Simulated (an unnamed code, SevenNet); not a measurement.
Elastic constant C44 (GPa) of solids drawn from the class of elemental solids other than molecular ones, at two levels: the machine-learned potential SevenNet-0 (trained on PBE and PBE+U data), and r²SCAN (unnamed code, plane waves, PAW).

```
solid    SevenNet-0  r²SCAN  shift (%)
-------  ----------  ------  ---------
fcc Sr         11.2    8.93        -20
fcc Pb         7.29    17.1       +135
hcp Mg         10.9    22.2       +104
hcp Tc         42.5     140       +229
fcc Al         24.1    40.4        +68
fcc Ag         21.3    45.7       +115
diamond         354     587        +66
fcc Au         8.67    31.7       +266
hcp Cd         0.43    16.6      +3760
hcp Sc         13.6    23.6        +74
```

The shifts run from -20 % to +3760 %, with a median of +109 %.

Over all 10 rows r²SCAN is the larger in 9.

The unnamed code's runs of these crystals have no spin polarisation. Meta-GGA and hybrid levels favour moments, which can bear on hcp Sc.

Spin–orbit coupling is left out, also for the solids with elements from indium on (fcc Pb, fcc Au); its size isn't shown.

Each level is taken at its own relaxed cell. The unnamed code's density-functional and Hartree–Fock values are scalar-relativistic unless marked +SOC, with PAW data made under PBE.
